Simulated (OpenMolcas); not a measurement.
**NSF3 (thiazyl trifluoride), step by step**

We compute the energy (HF/ANO-S-MB), then the energy (CASSCF(10,9)/ANO-S-VDZ), then the energy (CASPT2(10,9)/ANO-S-VDZ) of NSF3 (thiazyl trifluoride). 

The calculation is run with OpenMolcas 26.06.

**1. The molecule**

NSF3 has 5 atoms, charge 0, and is taken as a singlet. SMILES: `N#S(F)(F)F`. Geometry: relaxed at GFN2-xTB.

Bond lengths: N1–S2 1.414 Å, S2–F3 1.622 Å, S2–F4 1.623 Å, S2–F5 1.622 Å. Angles: N1–S2–F3 123.3°, N1–S2–F4 123.2°, N1–S2–F5 123.3°, F3–S2–F4 92.8°, F3–S2–F5 92.8°, F4–S2–F5 92.8°.

**2. A single-point energy at HF/ANO-S-MB (run 1)**

File step1.inp:

```
&GATEWAY
  Coord
  5
  bohr
  N     -0.67667313    -0.00886282     3.07299703
  S     -0.10072240    -0.00060471     0.46396556
  F      2.00341205    -1.83726733    -0.80090373
  F     -2.17046384    -0.62139864    -1.71299894
  F      0.94444732     2.46811460    -1.02305993
  Basis = ANO-S-MB
  Group = NoSym

&SEWARD

&SCF
  PrOrbitals = 0
```

Launch:

```sh
$ export MOLCAS_MEM=1860
$ pymolcas step1.inp > step1.log
```

The log of the run:

```text
--- Start Module: gateway ---
[...]
--- Stop Module: gateway /rc=_RC_ALL_IS_WELL_ ---
--- Start Module: seward ---
[...]
      Basis functions           29
--- Stop Module: seward /rc=_RC_ALL_IS_WELL_ ---
--- Start Module: scf ---
[...]
       Convergence after  11 Iterations
[...]
::    Total SCF energy                               -749.4489563661
[...]
      Total spin, S                                     0.0000000000
[...]
      Total electronic charge=   50.000000
      Total            charge=   -0.000000
[...]
      Dipole Moment (debye):
      Origin of the operator (angstrom)=    0.0107    0.0002   -0.0480
                   X=  1.5130E-01               Y=  4.6915E-03               Z= -6.6144E-01           Total=  6.7854E-01
      Quadrupole Moment (debye*angstrom):
[...]
--- Stop Module: scf /rc=_RC_ALL_IS_WELL_ ---
[...]
```

It took 1.8 s on 1 thread of Arm Neoverse V2, shared host; peak memory 0.37 GiB.

**3. The energy at CASSCF(10,9)/ANO-S-VDZ (run 2)**

File step2.inp:

```
>>> EXPORT MOLCAS_PRINT=2

&GATEWAY
  Coord
  5
  bohr
  N     -0.67667313    -0.00886282     3.07299703
  S     -0.10072240    -0.00060471     0.46396556
  F      2.00341205    -1.83726733    -0.80090373
  F     -2.17046384    -0.62139864    -1.71299894
  F      0.94444732     2.46811460    -1.02305993
  Basis=ANO-S-MB
  Group=NoSym

&SEWARD

&RASSCF
  FileOrb=$CurrDir/step1.ScfOrb
  Spin=1
  Nactel=10 0 0
  Inactive=20
  Ras2=9
  OrbListing=Nothing
>>> COPY $Project.RunFile RUNFIL1
>>> COPY $Project.RasOrb INPORB

&GATEWAY
  Coord
  5
  bohr
  N     -0.67667313    -0.00886282     3.07299703
  S     -0.10072240    -0.00060471     0.46396556
  F      2.00341205    -1.83726733    -0.80090373
  F     -2.17046384    -0.62139864    -1.71299894
  F      0.94444732     2.46811460    -1.02305993
  Basis=ANO-S-VDZ
  Group=NoSym

&SEWARD
>>> COPY $Project.RunFile RUNFIL2

&EXPBAS

&RASSCF
  FileOrb=$Project.ExpOrb
  Spin=1
  Nactel=10 0 0
  Inactive=20
  Ras2=9
  OrbListing=Nothing
```

Launch:

```sh
$ export MOLCAS_MEM=1860
$ pymolcas step2.inp > step2.log
```

The log of the run:

```text
--- Start Module: gateway ---
[...]
      Basis functions           29
[...]
      Number of active orbitals                  9
[...]
      Spin quantum number                      0.0
[...]
      Active orbitals                            9
[...]
      Number of CSFs                          5292
[...]
      Number of root(s) required                 1
[...]
      Convergence after 14 iterations
[...]
      printout of CI-coefficients larger than  0.05 for root  1
      energy=    -749.631480
      conf/sym  111111111     Coeff  Weight
             1  222220000  -0.91492 0.83709
             3  222202000   0.09838 0.00968
             5  22220ud00   0.06302 0.00397
             6  222200200   0.11779 0.01387
            25  222udu0d0   0.08847 0.00783
            28  222ud0ud0  -0.09950 0.00990
[...]
      Natural orbitals and occupation numbers for root  1
      sym 1:   1.973941   1.973910   1.946945   1.878075   1.877965   0.123269   0.104261   0.104158   0.017477
      ************************************************************************************************************************
      *                                                    Final results                                                     *
[...]
::    RASSCF root number  1 Total energy:   -749.63148013
[...]
      Basis functions           49
[...]
      Convergence after 15 iterations
[...]
      Natural orbitals and occupation numbers for root  1
      sym 1:   1.973910   1.973858   1.954906   1.909673   1.909604   0.088263   0.084708   0.084638   0.020438
      ************************************************************************************************************************
      *                                                    Final results                                                     *
[...]
::    RASSCF root number  1 Total energy:   -749.94912136
[...]
```

Run time: 6 s. Hardware: 1 thread of Arm Neoverse V2, shared host; peak memory 0.38 GiB.

**4. A single-point energy at CASPT2(10,9)/ANO-S-VDZ (ipea shift 0.25 Eh, pt2 variant SS) (run 3)**

File step3.input:

```
>>> EXPORT MOLCAS_PRINT=2

&GATEWAY
  COORD
  5
  bohr
  N     -0.67667313    -0.00886282     3.07299703
  S     -0.10072240    -0.00060471     0.46396556
  F      2.00341205    -1.83726733    -0.80090373
  F     -2.17046384    -0.62139864    -1.71299894
  F      0.94444732     2.46811460    -1.02305993
  BASIS
  ANO-S-VDZ
  GROUP
  NoSym

&SEWARD

&RASSCF
  FILEORB
  $CurrDir/step2.RasOrb
  SPIN
  1
  NACTEL
  10 0 0
  INACTIVE
  20
  RAS2
  9
  ORBLISTING
  Nothing

&CASPT2
  IMAGINARY
  0.2
```

Launch:

```sh
$ export MOLCAS_MEM=1860
$ pymolcas step3.input > step3.log
```

The log of the run:

```text
--- Start Module: gateway ---
[...]
      Basis functions           49
[...]
      Number of active orbitals                  9
[...]
      Spin quantum number                      0.0
[...]
      Active orbitals                            9
[...]
      Number of CSFs                          5292
[...]
      Number of root(s) required                 1
[...]
      Convergence after  7 iterations
[...]
      printout of CI-coefficients larger than  0.05 for root  1
      energy=    -749.949121
      conf/sym  111111111     Coeff  Weight
             1  222220000  -0.93236 0.86930
             3  222202000   0.07161 0.00513
             6  222200200   0.10933 0.01195
            25  222udu0d0   0.05354 0.00287
            28  222ud0ud0  -0.09574 0.00917
            30  222uu0dd0  -0.07333 0.00538
[...]
      Natural orbitals and occupation numbers for root  1
      sym 1:   1.973917   1.973851   1.954902   1.909679   1.909601   0.088265   0.084711   0.084636   0.020437
      ************************************************************************************************************************
      *                                                    Final results                                                     *
[...]
::    RASSCF root number  1 Total energy:   -749.94912136
[...]
      Total electronic charge=   50.000000
      Total            charge=   -0.000000
[...]
      Dipole Moment (debye):
      Origin of the operator (angstrom)=    0.0107    0.0002   -0.0480
                   X= -1.6270E-01               Y=  4.7673E-04               Z=  7.6108E-01           Total=  7.7828E-01
      Quadrupole Moment (debye*angstrom):
[...]
      E2 (Variational):          -0.4365490640
      Total energy:            -750.3856704289
[...]
      Reference weight:           0.87552
[...]
::    CASPT2 Root  1     Total energy:   -750.38567043
[...]
```

Wall time 5.4 s (1 thread of Arm Neoverse V2, shared host); peak memory 0.38 GiB.

**5. Summary of results**

```
                                                     quantity          value
                             run 1, HF/ANO-S-MB: total energy  -749.44896 Eh
                            run 1, HF/ANO-S-MB: dipole moment         0.68 D
                              run 1, HF/ANO-S-MB: HOMO energy      -13.84 eV
                              run 1, HF/ANO-S-MB: LUMO energy        0.23 eV
                            run 1, HF/ANO-S-MB: HOMO–LUMO gap       14.07 eV
                  run 2, CASSCF(10,9)/ANO-S-VDZ: total energy  -749.94912 Eh
run 2, CASSCF(10,9)/ANO-S-VDZ: dipole moment (CASSCF density)         0.78 D
                  run 3, CASPT2(10,9)/ANO-S-VDZ: total energy  -750.38567 Eh
run 3, CASPT2(10,9)/ANO-S-VDZ: dipole moment (CASSCF density)         0.78 D
```

**Reading.** Mulliken charges (run 1, HF/ANO-S-MB) run from -0.60 on N1 to +1.71 on S2. Mulliken charges (run 3, CASPT2(10,9)/ANO-S-VDZ) of the CASSCF density run from -0.49 on N1 to +1.64 on S2; they depend strongly on the basis.
